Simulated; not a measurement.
Input file:

```yaml
crystal:
  periodic: [false, false, false]
  atoms:
    - {symbol: B, position_ang: [0.109713, -0.238989, 1.538098]}
    - {symbol: Si, position_ang: [-0.055161, -0.152651, -0.909914]}
    - {symbol: C, position_ang: [0.021459, 0.663397, 0.537748]}
    - {symbol: H, position_ang: [0.104567, -1.088228, 2.448839]}
basis:
  gaussian: {orbitals: cc-pVDZ}
magnetization: {spin_polarized: false}
correlation: {method: mp2, electrons: outside_noble_gas}
output: {forces: true}
```

```sh
$ dft run in.yaml --threads 1 --pin off --events-out ev --progress --plain --max-ram 2393MiB
```

The program prints:

```
493 factors; integrals over basis functions are off by at most 8.4e-4 eV
mean field evaluation 1: about -9574.0210 eV, gradient 3.3e1 eV
mean field evaluation 2: about -9574.0249 eV, gradient 3.3e1 eV
mean field evaluation 4: about -9577.2916 eV, gradient 2.9e0 eV
mean field evaluation 8: about -9577.3360 eV, gradient 1.4e-4 eV
mean field -9577.33602675 eV, -351.9606072314 hartree, gradient 1.7e-6 eV, S^2 0.000000; 0 other end points of the search recorded, 0 dependent functions left out
7 core orbitals not correlated: weight in the atoms' cores, before any rotation towards them, 1.000 or more for the frozen orbitals, at most 0.000 for the correlated occupied ones
reference -9577.33602675 eV, -351.9606072314 hartree; 6, 6 occupied and 38, 38 virtual orbitals, 493 factors
second order -7.62550268 eV of doubles, -0.00000000 eV of singles
the calculation of the forces begins
Total energy: -9584.96152943 eV, -352.2408392863 hartree
Atom 0 at     0.109713    -0.238989     1.538098 Å, force    -0.082094    -2.609543     2.631121 eV/Å
Atom 1 at    -0.055161    -0.152651    -0.909914 Å, force    -0.086495    -0.962207    -1.685805 eV/Å
Atom 2 at     0.021459     0.663397     0.537748 Å, force     0.042954     2.594982    -0.004603 eV/Å
Atom 3 at     0.104567    -1.088228     2.448839 Å, force     0.125635     0.976768    -0.940712 eV/Å
Dipole moment:     0.005055    -0.235299    -0.038885 e Å
```

Forces (eV/Å):
```
B   -0.082 -2.610  2.631
Si  -0.086 -0.962 -1.686
C    0.043  2.595 -0.005
H    0.126  0.977 -0.941
```

Ran on 1 thread of Arm Neoverse V2, shared host: 0.57 s wall, 0.17 GiB peak host memory.
